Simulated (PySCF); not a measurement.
**HNC (hydrogen isocyanide): levels of theory compared**

We compute a comparison of 5 runs (HF/STO-3G, HF/3-21G, PBE/def2-TZVP, PBE0/def2-TZVP, CCSD/def2-SVP) of HNC (hydrogen isocyanide). Input form: a Python script.

The calculation is run with PySCF 2.14.0.

### 1 Starting point

HNC: 3 atoms, total charge 0, spin state singlet. As SMILES, `[C-]#[NH+]`. Geometry: relaxed at PBE0-D4/def2-TZVP.

Bond lengths: C1–N2 1.163 Å, N2–H3 0.997 Å. Angles: C1–N2–H3 180.0°.

### 2 Energy and gradient at HF/STO-3G (run 1)

The input, input.xyz:

```xyz
3
CHN
C     -0.623470     0.883520    -0.241540
N      0.031410    -0.044070     0.012200
H      0.592060    -0.839450     0.229340
```

The input, run.py:

```python
import pyscf.grad
from pyscf import gto

mol = gto.M(
    atom='input.xyz',
    spin=0,
    verbose=4,
    max_memory=1860,
    basis='sto-3g',
)

myscf = mol.RHF()
myscf.conv_tol = 1e-10
myscf.kernel()
if not myscf.converged:
    myscf = myscf.newton().run(myscf.mo_coeff, myscf.mo_occ)

e_tot = myscf.e_tot
print(f'total energy: {e_tot:.8f} hartree')
grad = myscf.Gradients().kernel()
myscf.analyze()
```

The run is started by

```sh
OMP_NUM_THREADS=1 python run.py
```

Log:

```text
PySCF version 2.14.0

[... 65 lines left out ...]
Total Energy =                         -91.644087977931818
[... 3 lines left out ...]
Two-electron Coulomb Energy =           68.712482241847255
[... 5 lines left out ...]
MO #3   energy= -1.18858883896579  occ= 2
[... 3 lines left out ...]
MO #7   energy= -0.398487384695115 occ= 2
[... 3 lines left out ...]
MO #11  energy= 1.26076042639662   occ= 0
[... 17 lines left out ...]
Dipole moment(X, Y, Z, Debye):  1.37747, -1.95358,  0.53354
```

Wall time 0.64 s (1 thread of Intel Xeon Platinum 8488C (Sapphire Rapids), shared host); peak memory 0.12 GiB.

### 3 Energy and gradient at HF/3-21G (run 2)

The input, run.py:

```python
from pyscf import gto, scf

mol = gto.M(
    atom='''
C   -0.623470   0.883520  -0.241540
N    0.031410  -0.044070   0.012200
H    0.592060  -0.839450   0.229340
''',
    max_memory=1860,
    spin=0,
    basis='3-21g',
    verbose=4,
)

mf = scf.RHF(mol)
mf.conv_tol = 1e-10
mf.kernel()
if not mf.converged:
    mf = mf.newton().run(mf.mo_coeff, mf.mo_occ)

e_final = mf.e_tot
print('E = %.10f Eh' % e_final)
grad = mf.nuc_grad_method().kernel()
dip = mf.dip_moment()
pop, q = mf.mulliken_pop()
```

The run is started by

```sh
OMP_NUM_THREADS=1 python run.py
```

Log:

```text
PySCF version 2.14.0

[... 55 lines left out ...]
converged SCF energy = -92.3394951985144
[... 10 lines left out ...]
Dipole moment(X, Y, Z, Debye):  1.59213, -2.25833,  0.61666
[... 24 lines left out ...]
charge of    2H =      0.42996
```

It took 0.62 s on 1 thread of Intel Xeon Platinum 8488C (Sapphire Rapids), shared host; peak memory 0.12 GiB.

Runs 3 to 4 aren't shown in full; the table further down has their settings and results.

### 4 The energy at CCSD/def2-SVP (run 5)

The input, input.py:

```python
from pyscf import gto, scf, cc

mol = gto.M(
    atom='C -0.623470 0.883520 -0.241540; N 0.031410 -0.044070 0.012200; H 0.592060 -0.839450 0.229340',
    verbose=4,
    max_memory=1860,
    basis='def2-svp',
)

mf = scf.RHF(mol)
mf.conv_tol = 1e-10
mf.kernel()
if not mf.converged:
    mf = mf.newton().run(mf.mo_coeff, mf.mo_occ)

mycc = cc.CCSD(mf, frozen=2)
mycc.kernel()
e_tot = mycc.e_tot
print(f'total energy: {e_tot:.8f} hartree')
mf.analyze()
```

The run is started by

```sh
OMP_NUM_THREADS=1 python input.py
```

Log:

```text
PySCF version 2.14.0

[... 81 lines left out ...]
CCSD converged
[... 11 lines left out ...]
MO #1   energy= -15.607075174581   occ= 2
[... 7 lines left out ...]
MO #9   energy= 0.191861845001278  occ= 0
[... 7 lines left out ...]
MO #17  energy= 1.02371551446085   occ= 0
[... 7 lines left out ...]
MO #25  energy= 2.17360947082321   occ= 0
[... 7 lines left out ...]
MO #33  energy= 4.23180794966464   occ= 0
[... 39 lines left out ...]
Dipole moment(X, Y, Z, Debye):  1.67035, -2.36866,  0.64700
```

It took 0.8 s on 1 thread of Intel Xeon Platinum 8488C (Sapphire Rapids), shared host; peak memory 0.12 GiB.

### 5 All runs side by side

| run | level | integration grid | task | energy (Eh) | dipole moment (D) of the reference | HOMO energy (eV) | LUMO energy (eV) | wall time |
| --- | --- | --- | --- | --- | --- | --- | --- | --- |
| 1 | HF/STO-3G | – | gradient | -91.644088 | 2.45 | -10.84 | 9.99 | 0.64 s |
| 2 | HF/3-21G | – | gradient | -92.339495 | 2.83 | -12.87 | 5.88 | 0.62 s |
| 3 | PBE/def2-TZVP | 5 | gradient | -93.322473 | 3.16 | -7.52 | -0.73 | 6 s |
| 4 | PBE0/def2-TZVP | 5 | gradient | -93.323045 | 3.11 | -9.16 | 0.47 | 6 s |
| 5 | CCSD/def2-SVP | – | energy | -93.070119 | 2.97 | -13.10 | 4.71 | 0.8 s |

### 6 Outcome

| quantity | value |
| --- | --- |
| run 5: total energy | -93.07012 Eh |
| run 5: dipole moment (Hartree–Fock density) | 2.97 D |
| run 5: HOMO energy (Hartree–Fock orbitals) | -13.10 eV |
| run 5: LUMO energy (Hartree–Fock orbitals) | 4.71 eV |
| run 5: HOMO–LUMO gap (Hartree–Fock orbitals) | 17.81 eV |
| run 5: correlation energy (2 core orbitals frozen) | -284.7 mEh |
| run 5: T1 diagnostic | 0.017 |

What this shows: Over runs 1, 2, 3, 4 the dipole moment (its size) runs from 2.45 D (HF/STO-3G) to 3.16 D (PBE/def2-TZVP). The two ends differ in method and basis. Over runs 1, 2, 3, 4 the HOMO–LUMO gap runs from 6.78 eV (PBE/def2-TZVP) to 20.83 eV (HF/STO-3G). Totals of different functionals can't be ranked against each other. In run 1 the basis is minimal, so the values are rough. All runs together took 14 s, the longest 6 s.
